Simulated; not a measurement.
System: CH₃O, charge 0, doublet. CH3O (SMILES [CH2]O, doublet).
wB97X-D3(BJ)/def2-SVP geometry:
```xyz
5

C     -0.4364    -0.3227     0.4148
O      0.3719     0.2847    -0.4932
H     -0.1371    -0.3287     1.4700
H     -1.4948    -0.3068     0.1434
H      1.2748     0.2945    -0.1558
```
Charge 0, spin multiplicity 2.

Hartree-Fock and CCSD correlation energies in hartree. Radicals and triplets start from unrestricted determinants; spin-orbit coupling is neglected. Cores are frozen in correlated methods. No relativity.

```json
[
 {"basis": "cc-pVTZ", "X": "3", "E(HF)": "-114.46204", "E(corr, CCSD)": "-0.41157"},
 {"basis": "cc-pVQZ", "X": "4", "E(HF)": "-114.47144", "E(corr, CCSD)": "-0.43694"},
 {"basis": "cc-pV5Z", "X": "5", "E(HF)": "-114.47402", "E(corr, CCSD)": "withheld"}
]
```

Problem. Fit E(corr) = E∞ + A/X³ to X = 3 and 4, predict X = 5, and compare with the run.

Solution. A = (-0.41157 - (-0.43694))/(1/27 - 1/64) = 1.1848; E∞ = -0.43694 - A/64 = -0.45545; at X = 5, E∞ + A/125 = -0.44597. The run gave -0.44561, 0.36 mEh above the prediction. The same form on X = 4 and 5 gives E∞ = -0.45471, 0.75 mEh above the first estimate.
